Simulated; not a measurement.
Input file:

```yaml
crystal:
  periodic: [false, false, false]
  atoms:
    - {symbol: Si, position_ang: [0.000000, 0.000000, 0.000000]}
    - {symbol: O, position_ang: [0.000000, 0.000000, -1.506000]}
    - {symbol: O, position_ang: [0.000000, 0.000000, 1.506000]}
basis:
  gaussian: {orbitals: "6-31G*"}
correlation: {active_space: {window: {electrons: 2, orbitals: 2}, places: [1, 2]}}
```

```sh
$ dft run in.yaml --threads 1 --pin off --events-out ev --progress --plain --max-ram 2393MiB
```

(1) What does the program do with this input?

## Answers

(1) Refused. The input was made wrong on purpose (two definitions of the active space), so the run isn't a sound calculation of what was asked.
```
Error: invalid value for `correlation.active_space`: name one of window, places and ras
```

The run behind this (3 atoms in its input) lasted 0.03 s of wall time on one thread of Arm Neoverse V2. The host was shared, and the program was a development build.
